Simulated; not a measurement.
hcp Os, treated with HSE06 (PAW).

Bulk and slab geometries are taken from r²SCAN and were not relaxed again under HSE06, which leaves sizeable forces on the slab's outer atoms. An unreconstructed slab of the (11-20) face has 16 atoms, two equal faces of 20.478 Å² each and an energy of -182161.6024 eV. A bulk cell of 4 atoms with the same orientation and in-plane k mesh has -45543.4849 eV. Energies are extrapolated to zero smearing.

Settings: plane-wave cutoff 500 eV, 6×6×1 k mesh (along the axes of the cell as run), Fermi–Dirac smearing 0.1 eV, scalar-relativistic PAW data made under PBE.

Worked out: γ = (E_slab − N E_bulk per atom)/2A = [-182161.6024 − 16 × (-45543.4849/4)]/(2 × 20.478) = 0.3012 eV/Å². With 16.022 J/m² per eV/Å² this is 4.83 J/m², or 6.17 eV per surface cell and face.

Note: exact exchange on metals is sensitive to the k mesh and can open a false gap; the run warned that its exchange threshold was loose for the stress.
